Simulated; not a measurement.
# AlO+ (singlet): wave-function methods side by side, cc-pVTZ

One table from this session's results is given with a row withheld; the runs are named, their logs left out.

Program: an electronic-structure code, Gaussian basis. Level of theory: cc-pVTZ, core rule «outside noble gas», up to 6 orbitals frozen. These are calculated values, not measurements.

Plan: UHF; CCSD(T) on RHF; CCSD(T) on UHF; BCCD(T) on RHF; CISD; CCSDT(Q) on RHF; CCSDT(Q) on UHF; CASSCF and MRCISD+Q, 8 electrons in 8 orbitals; CASSCF and MRCISD+Q(relaxed), 8 electrons in 8 orbitals; CASSCF and NEVPT2, 8 electrons in 8 orbitals.

16 further runs of the same task are left out: 4 for a known fault of the program, 5 that didn't finish, 7 set aside as unsound or not needed.

### What is computed

The geometry is a PBE0/def2-TZVP stationary point (not a proven minimum) of the parent state, kept for this charge and spin.

2 atoms, charge 1, spin multiplicity 1.

Atoms are counted from 1 here; the program's logs count them from 0.

Bond lengths: Al1–O2 1.620 Å.

Geometry (Å):

```xyz
2

Al    0.00000    0.00000    0.00000
O     0.00000    0.00000    1.62000
```

Set-up of the first run:

in.yaml reads:

```yaml
crystal:
  periodic: [false, false, false]
  atoms:
    - {symbol: Al, position_ang: [0.000000, 0.000000, 0.000000]}
    - {symbol: O, position_ang: [0.000000, 0.000000, 1.620001]}
basis:
  gaussian: {orbitals: cc-pVTZ}
total_charge: 1
magnetization: {spin_polarized: true, initial_magnetization: 0}
hamiltonian: {xc: hf}
output: {orbitals: {seedname: orbitals}}
```

Command:

```bash
dft run in.yaml --threads 1 --pin off --events-out ev --progress --plain --max-ram 2393MiB
```

Steps of the session up to this table: UHF; CCSD(T) on RHF; CCSD(T) on UHF; BCCD(T) on RHF; CISD; CCSDT(Q) on RHF; CCSDT(Q) on UHF; CASSCF and MRCISD+Q, 8 electrons in 8 orbitals; CASSCF and MRCISD+Q(relaxed), 8 electrons in 8 orbitals; CASSCF and NEVPT2, 8 electrons in 8 orbitals.

One table of the session follows, with a row left open; its other results are not shown here.

| method | from RCCSDT(Q) (meV) |
| --- | --- |
| RHF | +9197.1 |
| UHF | +6639.6 |
| RMP2 | +465.0 |
| CISD | +1318.3 |
| RCCSD | +661.1 |
| RCCSD(T) | +99.0 |
| BCCD(T) | +93.1 |
| RCCSDT | +93.8 |
| RCCSDT(Q) | 0 |
| CASSCF valence | +4263.1 |
| NEVPT2 valence | +848.8 |
| MRCISD valence | ? |
| MRCISD+Q valence | +127.0 |
| MRCISD+Q(relaxed) valence | +39.4 |

Q: Estimate the row for MRCISD valence from the others.

The run gave: from RCCSDT(Q) (meV): +278.2. In the column «from RCCSDT(Q) (meV)» it lies between MRCISD+Q valence (+127.0) and RMP2 (+465.0).

Among the levels timed on like hardware and quicker than the yardstick, those that no quicker one beats, quickest first: CISD (2.6 s, +1318.3 meV); NEVPT2 valence (5.5 s, +848.8 meV); BCCD(T) (6 s, +93.1 meV); MRCISD+Q(relaxed) valence (8.5 s, +39.4 meV).

Not comparable, so not listed: CCSD(T) on UHF; CCSDT(Q) on UHF (they don't share determinant, frozen orbitals or solution with the rows shown, or repeat one).

To keep in mind: The determinant is far from a pure spin state, so its energy mixes those of several spin states (harmless only where they are near-degenerate, as at dissociation). The report flags that the cluster equations may have other roots. The program flags RCCSD(T), BCCD(T), RCCSDT(Q) as in doubt, so the zero of the table is itself unsure. Warnings: restricted reference is unstable; spin contamination; large T1 diagnostic. Warnings in the runs' records: other roots.

Cost: 10 timed runs behind this (inputs of 2 atoms) needed 2.6 to 77 s of wall time each (median 6.8 s), on one thread of Intel Xeon Platinum 8259CL. Of these: BCCD(T)/cc-pVTZ, 6 s; CCSD(T)/cc-pVTZ (2 runs), 6 to 18 s each; CCSDT(Q)/cc-pVTZ (2 runs), 23 to 77 s each. This isn't a like-for-like benchmark. The hosts were shared, so the times are rough. The program was a development build.
